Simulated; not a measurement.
# CH₅S radical: a reaction over two bond lengths

How does the energy of the system CH₄ + HS, spin multiplicity 2 change over two coordinates at once? A grid of runs gives the map.

Computed with an electronic-structure code. Level: UKS B3LYP-D4/def2-SVP.

## Step 1: Reference run: CH5S radical, relaxed

input.yaml

```yaml
crystal:
  periodic: [false, false, false]
  atoms:
    - { symbol: H, position_ang: [-0.094413, -0.100007, -0.466869] }
    - { symbol: C, position_ang: [-0.446388, -0.199039, 0.869723] }
    - { symbol: S, position_ang: [0.517454, 0.120937, -2.140579] }
    - { symbol: H, position_ang: [0.180014, 0.547757, 1.387415] }
    - { symbol: H, position_ang: [-0.212628, -1.243282, 1.138806] }
    - { symbol: H, position_ang: [-1.524133, 0.03811, 0.881598] }
    - { symbol: H, position_ang: [1.580194, 0.835525, -1.670093] }
magnetization:
  spin_polarized: true
  initial_magnetization: 1
basis:
  gaussian: { orbitals: def2-SVP }
hamiltonian:
  xc: { name: B3LYP }
  dispersion: d4
output:
  forces: true
relax:
  f_tol: 0.02
  max_steps: 120
  constraints: [{ distance: [0, 2] }, { distance: [0, 1] }]
  escape_saddle: false
```

Command:

```console
$ dft run input.yaml --threads 1 --pin off --max-ram 2560MiB --backend cpu --events-out ev --progress --plain --runs-dir out
```

The program printed:

```text
Warning: RAYON_NUM_THREADS=1 ignored (pool sized by the plan → 1); use --threads N
The last accepted step is kept in <dir> (removed where the run ends without a failure and the disk answers)
Engine: dft, aarch64-unknown-linux-gnu
Functional definition: B3LYP
  parameter a0 = 0.2
  parameter ax = 0.72
  parameter ac = 0.81
  exchange = (1 - a0 - ax)*slater_x + ax*b88_x + a0*exact_x
  correlation = (1 - ac)*vwn_rpa_c + ac*lyp_c
612 factors; integrals over basis functions are off by at most 3.5e-4 eV
mean field evaluation 1: about -11941.6503 eV, gradient 3.3e1 eV
mean field evaluation 2: about -11930.5602 eV, gradient 5.0e1 eV
mean field evaluation 4: about -11947.6919 eV, gradient 2.9e0 eV
mean field evaluation 8: about -11948.2885 eV, gradient 2.4e0 eV
mean field evaluation 16: about -11948.4402 eV, gradient 1.2e-2 eV
mean field -11948.44019270 eV, -439.0970781379 hartree, gradient 3.2e-5 eV, S^2 0.758350; 2 other end points of the search recorded, 0 dependent functions left out
the calculation of the forces begins
reference -11948.44039404 eV, -439.0970855371 hartree; 14, 13 occupied and 43, 44 virtual orbitals, 612 factors
relax step   1: F+E_penalty+E_count = -11948.55028701 eV  Δ(F+E_penalty+E_count) = +0.000e0 eV  max|allowed force component| = 2.507e-1 eV/Å  Δτ_max = 0.0000 Å  (46 SCF iters, accepted)
  distance H 0 - S 2 held at 1.795690 Å   reaction = +1.5699e-1 eV/Å
  distance H 0 - C 1 held at 1.385703 Å   reaction = +2.3265e0 eV/Å
these checks for a lower state are left out or cut short: starts, cluster_reference, orbital_swaps, neighbouring_geometries, increment
612 factors; integrals over basis functions are off by at most 3.5e-4 eV
mean field evaluation 32: about -11948.4445 eV, gradient 1.9e-5 eV
mean field -11948.44450963 eV, -439.0972367824 hartree, gradient 9.0e-6 eV, S^2 0.758311; 0 other end points of the search recorded, 0 dependent functions left out
the calculation of the forces begins
reference -11948.44471056 eV, -439.0972441665 hartree; 14, 13 occupied and 43, 44 virtual orbitals, 612 factors
relax step   2: F+E_penalty+E_count = -11948.55466652 eV  Δ(F+E_penalty+E_count) = -4.380e-3 eV  max|allowed force component| = 8.663e-2 eV/Å  Δτ_max = 0.0370 Å  (33 SCF iters, accepted)
  distance H 0 - S 2 held at 1.795690 Å   reaction = +1.8583e-1 eV/Å
  distance H 0 - C 1 held at 1.385703 Å   reaction = +2.3856e0 eV/Å
these checks for a lower state are left out or cut short: starts, cluster_reference, orbital_swaps, neighbouring_geometries, increment
612 factors; integrals over basis functions are off by at most 3.5e-4 eV
mean field -11948.44520876 eV, -439.0972624750 hartree, gradient 9.0e-6 eV, S^2 0.758307; 0 other end points of the search recorded, 0 dependent functions left out
the calculation of the forces begins
reference -11948.44540987 eV, -439.0972698657 hartree; 14, 13 occupied and 43, 44 virtual orbitals, 612 factors
relax step   3: F+E_penalty+E_count = -11948.55531792 eV  Δ(F+E_penalty+E_count) = -6.514e-4 eV  max|allowed force component| = 1.941e-2 eV/Å  Δτ_max = 0.0111 Å  (28 SCF iters, accepted)
  distance H 0 - S 2 held at 1.795690 Å   reaction = +1.9376e-1 eV/Å
  distance H 0 - C 1 held at 1.385703 Å   reaction = +2.4102e0 eV/Å
612 factors; integrals over basis functions are off by at most 3.5e-4 eV
mean field -11948.44520876 eV, -439.0972624750 hartree, gradient 9.0e-6 eV, S^2 0.758307; 3 other end points of the search recorded, 0 dependent functions left out
the calculation of the forces begins
reference -11948.44540987 eV, -439.0972698657 hartree; 14, 13 occupied and 43, 44 virtual orbitals, 612 factors
Total energy: -11948.55551903 eV, -439.1013163027 hartree
Atom 0 at    -0.088159    -0.098627    -0.472574 Å, force    -0.554417    -0.151812     2.146830 eV/Å
Atom 1 at    -0.442374    -0.197131     0.863465 Å, force     0.617655     0.174092    -2.318164 eV/Å
Atom 2 at     0.518038     0.122032    -2.148384 Å, force    -0.047167    -0.009553     0.194994 eV/Å
Atom 3 at     0.175111     0.542130     1.386769 Å, force     0.001458     0.000631    -0.004656 eV/Å
Atom 4 at    -0.213785    -1.232926     1.139385 Å, force     0.002129    -0.001091    -0.004784 eV/Å
Atom 5 at    -1.512980     0.037299     0.882573 Å, force    -0.000246     0.001077    -0.005763 eV/Å
Atom 6 at     1.564250     0.827224    -1.651233 Å, force    -0.019413    -0.013343    -0.008457 eV/Å
Dipole moment:     0.043711     0.060390     0.347208 e Å
```

It took 8.7 s on 1 thread of Arm Neoverse V1, shared host; peak memory 0.13 GiB.

The steps of the relaxation:

```
step  energy from step 1 (eV)  largest force component (eV/Å)
   1                   0.0000                          0.2507
   2                  -0.0044                          0.0866
   3                  -0.0050                          0.0194
```

Distances of close pairs at the start and the end, largest changes first:

```
 bond  before (Å)  after (Å)  change (Å)
S3–H7       1.364      1.356      -0.008
C2–H4       1.104      1.096      -0.007
C2–H6       1.104      1.096      -0.007
C2–H5       1.103      1.096      -0.007
```

## Step 2: Setting up the map

- distance H1–S3 (bond that forms): 13 values from 1.224 to 3.024 Å
- distance H1–C2 (bond that breaks): 13 values from 0.963 to 2.763 Å

Relaxed at each point: all other coordinates. Energies count from a guessed transition structure relaxed with its forming and breaking bonds held. Points are written as (first, second).

Below, 3 of the grid's runs; all are launched alike.

## Step 3: The run at (1.416 Å, 2.047 Å)

input.yaml

```yaml
crystal:
  periodic: [false, false, false]
  atoms:
    - { symbol: H, position_ang: [0.0288, -0.041144, -0.814089] }
    - { symbol: C, position_ang: [-0.521172, -0.218468, 1.149656] }
    - { symbol: S, position_ang: [0.491481, 0.128546, -2.141563] }
    - { symbol: H, position_ang: [0.166294, 0.571808, 1.457963] }
    - { symbol: H, position_ang: [-0.189482, -1.258286, 1.138668] }
    - { symbol: H, position_ang: [-1.550055, 0.029055, 0.88084] }
    - { symbol: H, position_ang: [1.574235, 0.788491, -1.671477] }
magnetization:
  spin_polarized: true
  initial_magnetization: 1
basis:
  gaussian: { orbitals: def2-SVP }
hamiltonian:
  xc: { name: B3LYP }
  dispersion: d4
output:
  forces: true
relax:
  f_tol: 0.02
  max_steps: 50
  escape_saddle: false
  constraints: [{ distance: [0, 2] }, { distance: [0, 1] }]
```

Command:

```console
$ dft run input.yaml --threads 1 --pin off --max-ram 2560MiB --backend cpu --events-out ev --progress --plain --runs-dir out
```

The program printed:

```text
Warning: RAYON_NUM_THREADS=1 ignored (pool sized by the plan → 1); use --threads N
The last accepted step is kept in <dir> (removed where the run ends without a failure and the disk answers)
Engine: dft, aarch64-unknown-linux-gnu
Functional definition: B3LYP
  parameter a0 = 0.2
  parameter ax = 0.72
  parameter ac = 0.81
  exchange = (1 - a0 - ax)*slater_x + ax*b88_x + a0*exact_x
  correlation = (1 - ac)*vwn_rpa_c + ac*lyp_c
611 factors; integrals over basis functions are off by at most 3.4e-4 eV
mean field evaluation 1: about -11934.1366 eV, gradient 4.1e1 eV
mean field evaluation 2: about -11870.5432 eV, gradient 7.7e1 eV
mean field evaluation 4: about -11948.1287 eV, gradient 4.5e0 eV
mean field evaluation 8: about -11948.2862 eV, gradient 1.6e-1 eV
mean field evaluation 16: about -11948.2864 eV, gradient 5.0e-5 eV
mean field -11948.28643335 eV, -439.0914275863 hartree, gradient 5.0e-5 eV, S^2 0.754225; 0 other end points of the search recorded, 0 dependent functions left out
the calculation of the forces begins
reference -11948.28663826 eV, -439.0914351165 hartree; 14, 13 occupied and 43, 44 virtual orbitals, 611 factors
relax step   1: F+E_penalty+E_count = -11948.39255015 eV  Δ(F+E_penalty+E_count) = +0.000e0 eV  max|allowed force component| = 1.104e-1 eV/Å  Δτ_max = 0.0000 Å  (27 SCF iters, accepted)
  distance H 0 - S 2 held at 1.416000 Å   reaction = +1.0394e0 eV/Å
  distance H 0 - C 1 held at 2.047000 Å   reaction = +1.2706e-1 eV/Å
these checks for a lower state are left out or cut short: starts, cluster_reference, orbital_swaps, neighbouring_geometries, increment
611 factors; integrals over basis functions are off by at most 4.2e-4 eV
mean field -11948.06532670 eV, -439.0833020666 hartree, gradient 1.1e-5 eV, S^2 0.753872; 0 other end points of the search recorded, 0 dependent functions left out
the calculation of the forces begins
reference -11948.06553397 eV, -439.0833096837 hartree; 14, 13 occupied and 43, 44 virtual orbitals, 611 factors
relax step   2: F+E_penalty+E_count = -11948.16607151 eV  Δ(F+E_penalty+E_count) = +2.265e-1 eV  max|allowed force component| = 1.147e0 eV/Å  Δτ_max = 0.1950 Å  (31 SCF iters, rejected (line search))
  distance H 0 - S 2 held at 1.416000 Å   reaction = +5.7288e-2 eV/Å
  distance H 0 - C 1 held at 2.047000 Å   reaction = -1.5374e0 eV/Å
these checks for a lower state are left out or cut short: starts, cluster_reference, orbital_swaps, neighbouring_geometries, increment
611 factors; integrals over basis functions are off by at most 3.5e-4 eV
mean field -11948.28264623 eV, -439.0912884120 hartree, gradient 1.7e-5 eV, S^2 0.754060; 0 other end points of the search recorded, 0 dependent functions left out
the calculation of the forces begins
reference -11948.28285425 eV, -439.0912960566 hartree; 14, 13 occupied and 43, 44 virtual orbitals, 611 factors
relax step   3: F+E_penalty+E_count = -11948.38593676 eV  Δ(F+E_penalty+E_count) = +6.613e-3 eV  max|allowed force component| = 3.217e-1 eV/Å  Δτ_max = 0.0951 Å  (29 SCF iters, rejected (line search))
  distance H 0 - S 2 held at 1.416000 Å   reaction = +6.9962e-1 eV/Å
  distance H 0 - C 1 held at 2.047000 Å   reaction = -3.0118e-1 eV/Å
these checks for a lower state are left out or cut short: starts, cluster_reference, orbital_swaps, neighbouring_geometries, increment
611 factors; integrals over basis functions are off by at most 3.4e-4 eV
mean field evaluation 32: about -11948.2718 eV, gradient 1.6e0 eV
mean field -11948.30025661 eV, -439.0919355816 hartree, gradient 1.1e-5 eV, S^2 0.754175; 0 other end points of the search recorded, 0 dependent functions left out
the calculation of the forces begins
reference -11948.30046337 eV, -439.0919431798 hartree; 14, 13 occupied and 43, 44 virtual orbitals, 611 factors
relax step   4: F+E_penalty+E_count = -11948.40508783 eV  Δ(F+E_penalty+E_count) = -1.254e-2 eV  max|allowed force component| = 2.331e-2 eV/Å  Δτ_max = 0.0475 Å  (28 SCF iters, accepted)
  distance H 0 - S 2 held at 1.416000 Å   reaction = +8.9920e-1 eV/Å
  distance H 0 - C 1 held at 2.047000 Å   reaction = +9.2665e-3 eV/Å
these checks for a lower state are left out or cut short: starts, cluster_reference, orbital_swaps, neighbouring_geometries, increment
611 factors; integrals over basis functions are off by at most 3.4e-4 eV
mean field -11948.30110994 eV, -439.0919669410 hartree, gradient 1.1e-5 eV, S^2 0.754143; 0 other end points of the search recorded, 0 dependent functions left out
the calculation of the forces begins
reference -11948.30131733 eV, -439.0919745623 hartree; 14, 13 occupied and 43, 44 virtual orbitals, 611 factors
relax step   5: F+E_penalty+E_count = -11948.40554660 eV  Δ(F+E_penalty+E_count) = -4.588e-4 eV  max|allowed force component| = 8.385e-2 eV/Å  Δτ_max = 0.0276 Å  (31 SCF iters, accepted)
  distance H 0 - S 2 held at 1.416000 Å   reaction = +8.7283e-1 eV/Å
  distance H 0 - C 1 held at 2.047000 Å   reaction = -1.5551e-2 eV/Å
these checks for a lower state are left out or cut short: starts, cluster_reference, orbital_swaps, neighbouring_geometries, increment
611 factors; integrals over basis functions are off by at most 3.4e-4 eV
mean field -11948.30151378 eV, -439.0919817816 hartree, gradient 1.1e-5 eV, S^2 0.754140; 0 other end points of the search recorded, 0 dependent functions left out
the calculation of the forces begins
reference -11948.30172139 eV, -439.0919894114 hartree; 14, 13 occupied and 43, 44 virtual orbitals, 611 factors
relax step   6: F+E_penalty+E_count = -11948.40583646 eV  Δ(F+E_penalty+E_count) = -2.899e-4 eV  max|allowed force component| = 8.490e-3 eV/Å  Δτ_max = 0.0195 Å  (30 SCF iters, accepted)
  distance H 0 - S 2 held at 1.416000 Å   reaction = +8.6844e-1 eV/Å
  distance H 0 - C 1 held at 2.047000 Å   reaction = -1.8997e-2 eV/Å
611 factors; integrals over basis functions are off by at most 3.4e-4 eV
mean field evaluation 64: about -11948.3015 eV, gradient 3.1e-2 eV
mean field -11948.30151378 eV, -439.0919817816 hartree, gradient 1.1e-5 eV, S^2 0.754140; 1 other end points of the search recorded, 0 dependent functions left out
the calculation of the forces begins
reference -11948.30172139 eV, -439.0919894114 hartree; 14, 13 occupied and 43, 44 virtual orbitals, 611 factors
Total energy: -11948.40604408 eV, -439.0958231993 hartree
Atom 0 at     0.047583    -0.020431    -0.831077 Å, force     0.284589     0.096604    -0.834311 eV/Å
Atom 1 at    -0.520959    -0.220100     1.125220 Å, force    -0.005138    -0.002144     0.018814 eV/Å
Atom 2 at     0.503490     0.134055    -2.162745 Å, force    -0.271120    -0.089506     0.820898 eV/Å
Atom 3 at     0.134129     0.558122     1.520995 Å, force    -0.001912    -0.001406    -0.000984 eV/Å
Atom 4 at    -0.208393    -1.264083     1.183530 Å, force    -0.000192     0.001115    -0.000072 eV/Å
Atom 5 at    -1.566126     0.016413     0.918125 Å, force     0.001150     0.000134     0.000558 eV/Å
Atom 6 at     1.610376     0.796026    -1.754051 Å, force    -0.007377    -0.004796    -0.004904 eV/Å
Dipole moment:     0.036345     0.048274     0.377549 e Å
```

Wall time 14 s (1 thread of Arm Neoverse V1, shared host); peak memory 0.12 GiB.

Step by step: (the energy doesn't fall at every step)

```
step  energy from step 1 (eV)  largest force component (eV/Å)
   1                   0.0000                          0.1104
   2                   0.2265                          1.1472
   3                   0.0066                          0.3217
   4                  -0.0125                          0.0233
   5                  -0.0130                          0.0838
   6                  -0.0133                          0.0085
```

Distances of close pairs at the start and the end, largest changes first:

```
 bond  before (Å)  after (Å)  change (Å)
S3–H7       1.352      1.353      +0.001
C2–H6       1.092      1.091      -0.000
C2–H4       1.092      1.092      -0.000
C2–H5       1.091      1.091      -0.000
H1–S3       1.416      1.416      +0.000
```

That is 14 kJ/mol from the zero.

## Step 4: The run at (2.838 Å, 1.155 Å)

input.yaml

```yaml
crystal:
  periodic: [false, false, false]
  atoms:
    - { symbol: H, position_ang: [-0.103832, -0.708624, -0.128787] }
    - { symbol: C, position_ang: [-0.452166, -0.265415, 0.879307] }
    - { symbol: S, position_ang: [0.569811, 0.629478, -2.539167] }
    - { symbol: H, position_ang: [0.214956, 0.551621, 1.188086] }
    - { symbol: H, position_ang: [-0.387372, -1.117856, 1.5701] }
    - { symbol: H, position_ang: [-1.487512, 0.08502, 0.768486] }
    - { symbol: H, position_ang: [1.646216, 0.825774, -1.738027] }
magnetization:
  spin_polarized: true
  initial_magnetization: 1
basis:
  gaussian: { orbitals: def2-SVP }
hamiltonian:
  xc: { name: B3LYP }
  dispersion: d4
output:
  forces: true
relax:
  f_tol: 0.02
  max_steps: 50
  escape_saddle: false
  constraints: [{ distance: [0, 2] }, { distance: [0, 1] }]
```

Command:

```console
$ dft run input.yaml --threads 1 --pin off --max-ram 2560MiB --backend cpu --events-out ev --progress --plain --runs-dir out
```

The program printed:

```text
Warning: RAYON_NUM_THREADS=1 ignored (pool sized by the plan → 1); use --threads N
The last accepted step is kept in <dir> (removed where the run ends without a failure and the disk answers)
Engine: dft, aarch64-unknown-linux-gnu
Functional definition: B3LYP
  parameter a0 = 0.2
  parameter ax = 0.72
  parameter ac = 0.81
  exchange = (1 - a0 - ax)*slater_x + ax*b88_x + a0*exact_x
  correlation = (1 - ac)*vwn_rpa_c + ac*lyp_c
611 factors; integrals over basis functions are off by at most 3.3e-4 eV
mean field evaluation 1: about -11944.7592 eV, gradient 2.9e1 eV
mean field evaluation 2: about -11943.2927 eV, gradient 3.2e1 eV
mean field evaluation 4: about -11949.0168 eV, gradient 3.8e-1 eV
mean field evaluation 8: about -11949.0255 eV, gradient 5.2e-2 eV
mean field evaluation 16: about -11949.0621 eV, gradient 9.9e-3 eV
mean field evaluation 32: about -11949.0623 eV, gradient 4.9e-6 eV
mean field -11949.06232156 eV, -439.1199409520 hartree, gradient 2.0e-7 eV, S^2 0.752579; 2 other end points of the search recorded, 0 dependent functions left out
the calculation of the forces begins
reference -11949.06252422 eV, -439.1199483996 hartree; 14, 13 occupied and 43, 44 virtual orbitals, 611 factors
relax step   1: F+E_penalty+E_count = -11949.15060265 eV  Δ(F+E_penalty+E_count) = +0.000e0 eV  max|allowed force component| = 2.993e-1 eV/Å  Δτ_max = 0.0000 Å  (146 SCF iters, accepted)
  distance H 0 - S 2 held at 2.838000 Å   reaction = +2.1228e-1 eV/Å
  distance H 0 - C 1 held at 1.155000 Å   reaction = +1.7299e0 eV/Å
these checks for a lower state are left out or cut short: starts, cluster_reference, orbital_swaps, neighbouring_geometries, increment
611 factors; integrals over basis functions are off by at most 3.3e-4 eV
mean field -11949.07984530 eV, -439.1205849374 hartree, gradient 2.2e-7 eV, S^2 0.752578; 0 other end points of the search recorded, 0 dependent functions left out
the calculation of the forces begins
reference -11949.08004734 eV, -439.1205923624 hartree; 14, 13 occupied and 43, 44 virtual orbitals, 611 factors
relax step   2: F+E_penalty+E_count = -11949.16848784 eV  Δ(F+E_penalty+E_count) = -1.789e-2 eV  max|allowed force component| = 1.763e-1 eV/Å  Δτ_max = 0.0665 Å  (85 SCF iters, accepted)
  distance H 0 - S 2 held at 2.838000 Å   reaction = +2.6917e-2 eV/Å
  distance H 0 - C 1 held at 1.155000 Å   reaction = +1.5521e0 eV/Å
these checks for a lower state are left out or cut short: starts, cluster_reference, orbital_swaps, neighbouring_geometries, increment
611 factors; integrals over basis functions are off by at most 3.3e-4 eV
mean field evaluation 64: about -11949.0799 eV, gradient 1.6e-3 eV
mean field -11949.07991951 eV, -439.1205876648 hartree, gradient 5.6e-6 eV, S^2 0.752579; 0 other end points of the search recorded, 0 dependent functions left out
the calculation of the forces begins
reference -11949.08012130 eV, -439.1205950805 hartree; 14, 13 occupied and 43, 44 virtual orbitals, 611 factors
relax step   3: F+E_penalty+E_count = -11949.16894807 eV  Δ(F+E_penalty+E_count) = -4.602e-4 eV  max|allowed force component| = 1.358e-1 eV/Å  Δτ_max = 0.0156 Å  (51 SCF iters, accepted)
  distance H 0 - S 2 held at 2.838000 Å   reaction = +8.1651e-3 eV/Å
  distance H 0 - C 1 held at 1.155000 Å   reaction = +1.5438e0 eV/Å
these checks for a lower state are left out or cut short: starts, cluster_reference, orbital_swaps, neighbouring_geometries, increment
611 factors; integrals over basis functions are off by at most 3.3e-4 eV
mean field -11949.08001707 eV, -439.1205912501 hartree, gradient 1.7e-7 eV, S^2 0.752579; 0 other end points of the search recorded, 0 dependent functions left out
the calculation of the forces begins
reference -11949.08021879 eV, -439.1205986632 hartree; 14, 13 occupied and 43, 44 virtual orbitals, 611 factors
relax step   4: F+E_penalty+E_count = -11949.16925126 eV  Δ(F+E_penalty+E_count) = -3.032e-4 eV  max|allowed force component| = 1.029e-2 eV/Å  Δτ_max = 0.0058 Å  (84 SCF iters, accepted)
  distance H 0 - S 2 held at 2.838000 Å   reaction = +5.2161e-3 eV/Å
  distance H 0 - C 1 held at 1.155000 Å   reaction = +1.5315e0 eV/Å
611 factors; integrals over basis functions are off by at most 3.3e-4 eV
mean field evaluation 96: about -11949.0477 eV, gradient 4.6e-2 eV
mean field -11949.08001707 eV, -439.1205912501 hartree, gradient 1.7e-7 eV, S^2 0.752579; 3 other end points of the search recorded, 0 dependent functions left out
the calculation of the forces begins
reference -11949.08021879 eV, -439.1205986632 hartree; 14, 13 occupied and 43, 44 virtual orbitals, 611 factors
Total energy: -11949.16945298 eV, -439.1238779591 hartree
Atom 0 at    -0.101107    -0.745728    -0.141712 Å, force    -0.455358     0.599623     1.329598 eV/Å
Atom 1 at    -0.445095    -0.292547     0.863437 Å, force     0.455193    -0.590609    -1.338151 eV/Å
Atom 2 at     0.557778     0.656481    -2.519510 Å, force    -0.002166    -0.002139     0.007941 eV/Å
Atom 3 at     0.228542     0.530394     1.141168 Å, force    -0.000215    -0.000739    -0.000215 eV/Å
Atom 4 at    -0.415960    -1.074872     1.634682 Å, force     0.001228    -0.004352     0.002111 eV/Å
Atom 5 at    -1.470267     0.086902     0.752297 Å, force     0.001128    -0.001298    -0.000879 eV/Å
Atom 6 at     1.646210     0.839367    -1.730363 Å, force     0.000190    -0.000485    -0.000405 eV/Å
Dipole moment:     0.153973     0.027186     0.117816 e Å
```

It took 21 s on 1 thread of Arm Neoverse V1, shared host; peak memory 0.13 GiB.

Energy on the map's scale: −59 kJ/mol.

(Continued in part 2 of 2.)
